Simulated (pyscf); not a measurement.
Thermochemistry of product channels of HO–PH–OH + GaH₃ on the singlet surface, in kcal/mol, from ωB97M-D3(BJ)/def2-TZVP energies (ideal gas, 1 atm, RRHO with modes under 100 cm⁻¹ raised to 100, one conformer, R ln 2 for chiral ones without a mode under 150 cm⁻¹). Single points on ωB97X-D3(BJ)/def2-SVP structures (PySCF, gas phase).

| products | ΔE | ΔH(298 K) | ΔG(600 K) | ΔG(1200 K) |
|---|---|---|---|---|
| HO–PH–O–GaH₂ + H₂ | -18.6 | -21.0 | -15.7 | -12.2 |
| HO–GaH₂ + HO–PH₂ | -7.1 | -6.7 | -9.3 | -11.8 |

In the structure used for HO–PH–O–GaH₂, the hydroxyl oxygen also binds to gallium, which closes a four-membered ring. These are energies of the channels, which say nothing of barriers. Elements up to Kr have no core potential and no relativistic terms here.
